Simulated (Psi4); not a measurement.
**PBE/def2-SVP run of CH8Si2 (SMILES [SiH3]C[SiH3])**

What is the energy change on altering one bond length of CH8Si2 at PBE/def2-SVP? 

The results are computed with Psi4 1.11.

5 further runs of the same task are left out: 4 that didn't finish, 1 set aside as unsound or not needed.

## (1) The structure to begin with

The species is CH8Si2 (11 atoms), meant as a singlet with charge 0. SMILES: `[SiH3]C[SiH3]`. The shape is that of a PBE0-D4/def2-TZVP optimisation.

Bond lengths: Si1–C2 1.872 Å, C2–Si3 1.872 Å, Si1–H4 1.488 Å, Si1–H5 1.487 Å, Si1–H6 1.487 Å, C2–H7 1.095 Å, C2–H8 1.095 Å, Si3–H9 1.487 Å, Si3–H10 1.487 Å, Si3–H11 1.488 Å. Some angles: Si1–C2–Si3 114.4°, Si1–C2–H7 108.8°, Si1–C2–H8 108.8°, Si3–C2–H7 108.8°, Si3–C2–H8 108.8°, C2–Si1–H4 111.1°, C2–Si1–H5 110.2°, C2–Si1–H6 110.2°, C2–Si3–H9 110.2°, C2–Si3–H10 110.2°.

## (2) A single-point energy at PBE/def2-SVP

The input, job.json:

```json
{
  "schema_name": "qcschema_input",
  "schema_version": 1,
  "molecule": {
    "schema_name": "qcschema_molecule",
    "schema_version": 2,
    "symbols": ["Si", "C", "Si", "H", "H", "H", "H", "H", "H", "H", "H"],
    "geometry": [-2.19015478, 1.95533742, -0.65131301, -0.54110418, -1.1743514, -0.69086497, 2.52312453, -1.23274394, 1.0763691, -4.60299489, 1.84588448, -2.09096306, -0.55465351, 3.92858944, -1.8057467, -2.7661622, 2.71517739, 1.99294297, -1.8029877, -2.6033245, 0.11476307, -0.18791437, -1.71743979, -2.65652029, 2.09882432, -0.57517594, 3.77616413, 4.3124684, 0.63630858, -0.02192082, 3.71153549, -3.77828062, 0.95707069],
    "molecular_charge": 0,
    "molecular_multiplicity": 1,
    "fix_symmetry": "c1"
  },
  "driver": "energy",
  "model": {
    "method": "pbe",
    "basis": "def2-SVP"
  },
  "keywords": {
    "puream": true,
    "e_convergence": 1e-09,
    "d_convergence": 1e-08,
    "scf_type": "pk",
    "dft_radial_points": 99,
    "dft_spherical_points": 590,
    "scf_properties": ["LOWDIN_CHARGES", "DIPOLE", "MAYER_INDICES"]
  }
}
```

The run is started by

```console
$ psi4 --qcschema job.json -n 1 --memory 2200MB
```

stdout:

```text
[...]
  Running in c1 symmetry.
[...]
  Nuclear repulsion =  151.529950718332515
[...]
  Multiplicity = 1
[...]
  Nalpha       = 21
  Nbeta        = 21
[...]
    Number of basis functions: 90
[...]
   @RKS iter   1:  -620.95948608489391   -1.06039e-01   8.51552e-03 ADIIS/DIIS
[...]
   @RKS iter  10:  -621.30175769351160   -2.68301e-11   6.69834e-09 DIIS
[...]
    Orbital Energies [Eh]
    ---------------------
    Doubly Occupied:
       1A    -65.397361     2A    -65.397325     3A     -9.893433
       4A     -5.053153     5A     -5.053111     6A     -3.467276
       7A     -3.467241     8A     -3.467229     9A     -3.467226
      10A     -3.467222    11A     -3.467213    12A     -0.640666
      13A     -0.480298    14A     -0.462284    15A     -0.388430
      16A     -0.340782    17A     -0.309430    18A     -0.299193
      19A     -0.296920    20A     -0.286991    21A     -0.276227
[...]
  @RKS Final Energy:  -621.30175769351160
   => Energetics <=
    Nuclear Repulsion Energy =            151.5299507183325147
    One-Electron Energy =               -1159.5554019371004415
    Two-Electron Energy =                 436.5364321287071334
    DFT Exchange-Correlation Energy =     -49.8127386034507964
    Empirical Dispersion Energy =           0.0000000000000000
    VV10 Nonlocal Energy =                  0.0000000000000000
    Total Energy =                       -621.3017576935116040
[...]
 Multipole Moments:
 ------------------------------------------------------------------------------------
     Multipole            Electronic (a.u.)      Nuclear  (a.u.)        Total (a.u.)
 ------------------------------------------------------------------------------------
 L = 1.  Multiply by 2.5417464519 to convert [e a0] to [Debye]
 Dipole X            :         -0.0733481           -0.0521295           -0.1254776
 Dipole Y            :         -0.1593136           -0.1130379           -0.2723514
 Dipole Z            :         -0.0937713           -0.0664232           -0.1601946
 Magnitude           :                                                    0.3399739
[...]
```

The result, in JSON:

```text
{
 "driver": "energy",
 "model": {
  "method": "pbe",
  "basis": "def2-SVP"
 },
 "success": true,
 "return_result": -621.3017576935116,
 "properties": {
  "calcinfo_nbasis": 90,
  "calcinfo_nmo": 90,
  "calcinfo_nalpha": 21,
  "calcinfo_nbeta": 21,
  "calcinfo_natom": 11,
  "nuclear_repulsion_energy": 151.52995071833251,
  "return_energy": -621.3017576935116,
  "scf_one_electron_energy": -1159.5554019371004,
  "scf_two_electron_energy": 436.53643212870713,
  "scf_xc_energy": -49.812738603450796,
  "scf_dipole_moment": [-0.125477621590679, -0.2723514249683934, -0.16019458414487509],
  "scf_total_energy": -621.3017576935116,
  "scf_iterations": 10
 }
}
```

Run time: 14 s. Hardware: 1 thread of Intel Xeon 6975P-C (Granite Rapids), shared host; peak memory 1 GiB.

## (3) The distorted shape at the same level

The input, calc.in:

```
memory 2200 MB

molecule molecule1 {
  0 1
  Si    -0.793215     0.552222    -2.023762
  C      0.079425    -1.103938    -2.044692
  Si     1.700945    -1.134838    -1.109512
  H     -2.070035     0.494302    -2.785592
  H      0.072255     1.596422    -2.634662
  H     -1.463790     1.436810     1.054620
  H     -0.588335    -1.860118    -1.618372
  H      0.266325    -1.391328    -3.084872
  H      1.476415    -0.786868     0.319158
  H      2.647825    -0.145778    -1.690702
  H      2.329825    -2.481878    -1.172642
  units angstrom
  symmetry c1
  no_reorient
  no_com
}

set {
  puream               true
  e_convergence        1e-09
  d_convergence        1e-08
  scf_type             pk
  dft_radial_points    99
  dft_spherical_points 590
}

energy('pbe/def2-SVP')
print_variables()
```

The run is started by

```console
$ psi4 -n 1 calc.in calc.out
```

calc.out:

```text
[...]
  Running in c1 symmetry.
[...]
  Nuclear repulsion =  147.566941779964083
[...]
  Multiplicity = 1
[...]
  Nalpha       = 21
  Nbeta        = 21
[...]
    Number of basis functions: 90
[...]
   @RKS iter   1:  -620.66769134458275    2.04814e-02   9.32843e-03 DIIS/ADIIS
[...]
   @RKS iter  17:  -621.15236163789132   -6.32099e-11   9.06558e-09 DIIS
[...]
    Orbital Energies [Eh]
    ---------------------
    Doubly Occupied:
       1A    -65.446591     2A    -65.405742     3A     -9.913407
       4A     -5.097861     5A     -5.061721     6A     -3.515203
       7A     -3.510810     8A     -3.510753     9A     -3.476082
      10A     -3.475756    11A     -3.475586    12A     -0.658478
      13A     -0.489157    14A     -0.469425    15A     -0.403215
      16A     -0.358141    17A     -0.325462    18A     -0.305058
      19A     -0.303081    20A     -0.292472    21A     -0.202520
[...]
  @RKS Final Energy:  -621.15236163789132
   => Energetics <=
    Nuclear Repulsion Energy =            147.5669417799640826
    One-Electron Energy =               -1150.8078051176596546
    Two-Electron Energy =                 431.7379402353645332
    DFT Exchange-Correlation Energy =     -49.6494385355601722
    Empirical Dispersion Energy =           0.0000000000000000
    VV10 Nonlocal Energy =                  0.0000000000000000
    Total Energy =                       -621.1523616378913175
[...]
 Multipole Moments:
 ------------------------------------------------------------------------------------
     Multipole            Electronic (a.u.)      Nuclear  (a.u.)        Total (a.u.)
 ------------------------------------------------------------------------------------
 L = 1.  Multiply by 2.5417464519 to convert [e a0] to [Debye]
 Dipole X            :        -29.7922891           29.9620896            0.1698005
 Dipole Y            :         33.2333692          -33.8614128           -0.6280436
 Dipole Z            :        127.0169495         -128.0233741           -1.0064246
 Magnitude           :                                                    1.1983996
[...]
```

Run time: 21 s. Hardware: 1 thread of Intel Xeon 6975P-C (Granite Rapids), shared host; peak memory 1 GiB.

## (4) What came out

Level: PBE/def2-SVP.

```
                                                          quantity          value
                                         first shape: total energy  -621.30176 Eh
                                        first shape: dipole moment         0.86 D
                                          first shape: HOMO energy       -7.52 eV
                                          first shape: LUMO energy       -0.10 eV
                                        first shape: HOMO–LUMO gap        7.41 eV
                                     distorted shape: total energy  -621.15236 Eh
                                    distorted shape: dipole moment         3.05 D
                                      distorted shape: HOMO energy       -5.51 eV
                                      distorted shape: LUMO energy       -4.10 eV
                                    distorted shape: HOMO–LUMO gap        1.41 eV
energy change with the Si1–H6 bond stretched from 1.487 to 3.272 Å       4.065 eV
```

What this shows: One bond (distorted shape) is far stretched, which a spin-restricted single reference describes badly; a broken-symmetry solution may lie lower. With the Si1–H6 bond stretched from 1.487 to 3.272 Å the energy rises by 4.07 eV (94 kcal/mol). The first shape isn't relaxed at this level, so the change isn't measured from a minimum. A restricted reference can't describe the breaking bond well at this length.
